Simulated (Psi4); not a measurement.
# MP3/cc-pVTZ run of SiCl2 (SMILES Cl[Si]Cl)

Aim: the vertical singlet–triplet gap of SiCl2 at MP3/cc-pVTZ, from 2 runs. 

The results are computed with Psi4 1.11.

3 further runs of the same task are left out: 3 set aside as unsound or not needed.

### 1 The structure to begin with

The species is SiCl2 (3 atoms), meant as a singlet with charge 0. SMILES: `Cl[Si]Cl`. Geometry: relaxed at PBE0-D4/def2-TZVP.

Bond lengths: Cl1–Si2 2.077 Å, Si2–Cl3 2.077 Å. Angles: Cl1–Si2–Cl3 101.3°.

### 2 The energy at MP3/cc-pVTZ

The input, job.json:

```json
{
  "schema_name": "qcschema_input",
  "schema_version": 1,
  "molecule": {
    "schema_name": "qcschema_molecule",
    "schema_version": 2,
    "symbols": ["Cl", "Si", "Cl"],
    "geometry": [0.55520154, 3.03074276, 0.63872743, -1.45527809, -0.01965315, -0.79746442, 0.90007655, -3.01108961, 0.15873699],
    "molecular_charge": 0,
    "molecular_multiplicity": 1,
    "fix_symmetry": "c1"
  },
  "driver": "energy",
  "model": {
    "method": "mp3",
    "basis": "cc-pVTZ"
  },
  "keywords": {
    "puream": true,
    "e_convergence": 1e-09,
    "d_convergence": 1e-08,
    "scf_type": "pk",
    "num_frozen_docc": 15
  }
}
```

Command:

```bash
$ psi4 --qcschema job.json -n 1 --memory 1600MB
```

stdout, cut to the lines that bear on the results:

```text
[...]
                   'protocols': {'error_correction': {'default_policy': True, 'policies': None},
                                 'native_files': 'none',
[...]
  Running in c1 symmetry.
[...]
  Nuclear repulsion =  168.862006363829693
[...]
  Multiplicity = 1
[...]
  Nalpha       = 24
  Nbeta        = 24
[...]
    Number of basis functions: 102
[...]
   @RHF iter   1: -1208.03109105071621   -4.37757e-01   2.13138e-03 DIIS/ADIIS
[...]
   @RHF iter  11: -1208.05521200394355   -3.18323e-12   2.11811e-09 DIIS
[...]
    Orbital Energies [Eh]
    ---------------------
    Doubly Occupied:
       1A   -104.842147     2A   -104.842135     3A    -68.881580
       4A    -10.568967     5A    -10.568952     6A     -8.035149
       7A     -8.035136     8A     -8.034300     9A     -8.034286
      10A     -8.034016    11A     -8.034002    12A     -6.220303
      13A     -4.321179    14A     -4.320897    15A     -4.319944
      16A     -1.124584    17A     -1.093276    18A     -0.672994
      19A     -0.550859    20A     -0.519403    21A     -0.506633
      22A     -0.474154    23A     -0.458991    24A     -0.374676
[...]
  @RHF Final Energy: -1208.05521200394355
   => Energetics <=
    Nuclear Repulsion Energy =            168.8620063638296926
    One-Electron Energy =               -2008.0973100992066520
    Two-Electron Energy =                 631.1800917314334356
    Total Energy =                      -1208.0552120039433248
[...]
 Multipole Moments:
 ------------------------------------------------------------------------------------
     Multipole            Electronic (a.u.)      Nuclear  (a.u.)        Total (a.u.)
 ------------------------------------------------------------------------------------
 L = 1.  Multiply by 2.5417464519 to convert [e a0] to [Debye]
 Dipole X            :          0.2860775           -0.7095860           -0.4235085
 Dipole Y            :          0.0035774           -0.0084433           -0.0048659
 Dipole Z            :         -0.0000000            0.0000000           -0.0000000
 Magnitude           :                                                    0.4235365
[...]
	DF-MP2 Total Energy (a.u.)         : -1208.52552620029178
[...]
	DF-MP3 Total Energy (a.u.)         : -1208.56582479268468
[...]
```

The result, in JSON:

```text
{
 "driver": "energy",
 "model": {
  "method": "mp3",
  "basis": "cc-pVTZ"
 },
 "success": true,
 "return_result": -1208.5658247926847,
 "properties": {
  "calcinfo_nbasis": 102,
  "calcinfo_nmo": 102,
  "calcinfo_nalpha": 24,
  "calcinfo_nbeta": 24,
  "calcinfo_natom": 3,
  "nuclear_repulsion_energy": 168.8620063638297,
  "return_energy": -1208.5658247926847,
  "scf_one_electron_energy": -2008.0973100992067,
  "scf_two_electron_energy": 631.1800917314334,
  "scf_dipole_moment": [-0.42350854636794943, -0.004865898856350137, -1.592928283280706e-14],
  "scf_total_energy": -1208.0552120039436,
  "scf_iterations": 11,
  "mp2_singles_energy": 0.0,
  "mp2_doubles_energy": -0.4703141963482267,
  "mp2_correlation_energy": -0.4703141963482267,
  "mp2_total_energy": -1208.5255262002918
 }
}
```

Run time: 19 s. Hardware: 1 thread of Intel Xeon 6975P-C (Granite Rapids), shared host; peak memory 0.6 GiB.

### 3 The triplet, same level

The input, calc.in:

```
memory 1600 mb

molecule geom {
  0 3
  Cl
  Si 1 r2
  Cl 2 r3 1 a3

  r2 = 2.077288
  r3 = 2.077363
  a3 = 101.28796
  symmetry c1
  no_reorient
  no_com
}

set basis cc-pVTZ
set reference uhf
set puream true
set e_convergence 1e-09
set d_convergence 1e-08
set scf_type pk
set num_frozen_docc 15
set maxiter 200

result = energy("mp3")
```

Command:

```bash
$ psi4 -i calc.in -o calc.out -n 1
```

calc.out, cut to the lines that bear on the results:

```text
[...]
  Running in c1 symmetry.
[...]
  Nuclear repulsion =  168.862010286718430
[...]
  Multiplicity = 3
[...]
  Nalpha       = 25
  Nbeta        = 23
[...]
    Number of basis functions: 102
[...]
   @UHF iter   1: -1207.95053495507773   -3.57201e-01   2.27330e-03 ADIIS/DIIS
[...]
   @UHF iter  14: -1207.99355455978866   -2.27374e-12   3.80150e-09 DIIS
[...]
   @S^2 Observed:                2.006993542E+00
[...]
    Orbital Energies [Eh]
    ---------------------
    Alpha Occupied:
       1A   -104.847906     2A   -104.847898     3A    -68.891599
       4A    -10.573594     5A    -10.573584     6A     -8.042230
       7A     -8.042221     8A     -8.039392     9A     -8.039383
      10A     -8.038172    11A     -8.038162    12A     -6.233678
      13A     -4.345776    14A     -4.338489    15A     -4.332933
      16A     -1.131781    17A     -1.100447    18A     -0.716284
      19A     -0.558913    20A     -0.533251    21A     -0.527545
      22A     -0.487277    23A     -0.460916    24A     -0.451204
      25A     -0.310410
    Alpha Virtual:
[...]
  @UHF Final Energy: -1207.99355455978866
   => Energetics <=
    Nuclear Repulsion Energy =            168.8620102867184301
    One-Electron Energy =               -2007.8376738685064993
    Two-Electron Energy =                 630.9821090219992357
    Total Energy =                      -1207.9935545597886630
  UHF NO Occupations:
  HONO-2 :   23  A 1.9981613
  HONO-1 :   24  A 1.0000000
[...]
 Multipole Moments:
 ------------------------------------------------------------------------------------
     Multipole            Electronic (a.u.)      Nuclear  (a.u.)        Total (a.u.)
 ------------------------------------------------------------------------------------
 L = 1.  Multiply by 2.5417464519 to convert [e a0] to [Debye]
 Dipole X            :         -0.0197882           -0.5487153           -0.5685035
 Dipole Y            :         -0.0160750           -0.4499947           -0.4660696
 Dipole Z            :         -0.0000000            0.0000000           -0.0000000
 Magnitude           :                                                    0.7351307
[...]
	DF-SCS-MP2 Total Energy (a.u.)     : -1208.42522528750237
	DF-SOS-MP2 Total Energy (a.u.)     : -1208.41901638578452
	DF-SCS(N)-MP2 Total Energy (a.u.)  : -1208.19914051787850
[...]
	DF-MP2 Total Energy (a.u.)         : -1208.43764309093785
[...]
	DF-MP3 Total Energy (a.u.)         : -1208.47573021362791
[...]
```

Run time: 18 s. Hardware: 1 thread of Intel Xeon 6975P-C (Granite Rapids), shared host; peak memory 0.6 GiB.

### 4 What came out

At MP3/cc-pVTZ, 15 core orbitals frozen:

| quantity | value |
| --- | --- |
| singlet: total energy | -1208.56582 Eh |
| singlet: HOMO energy (Hartree–Fock orbitals) | -10.20 eV |
| singlet: LUMO energy (Hartree–Fock orbitals) | 0.32 eV |
| singlet: HOMO–LUMO gap (Hartree–Fock orbitals) | 10.51 eV |
| singlet: correlation energy (15 core orbitals frozen) | -510.6 mEh |
| triplet: total energy | -1208.47573 Eh |
| triplet: HOMO energy (Hartree–Fock orbitals) (highest over α and β) | -8.45 eV |
| triplet: LUMO energy (Hartree–Fock orbitals) (lowest over α and β) | -1.02 eV |
| triplet: correlation energy (15 core orbitals frozen) | -482.2 mEh |
| triplet: ⟨S²⟩ of the reference determinant | 2.007 |
| vertical energy of the triplet above the singlet | 2.452 eV |

At this shape the triplet lies 2.45 eV (57 kcal/mol) above the singlet.
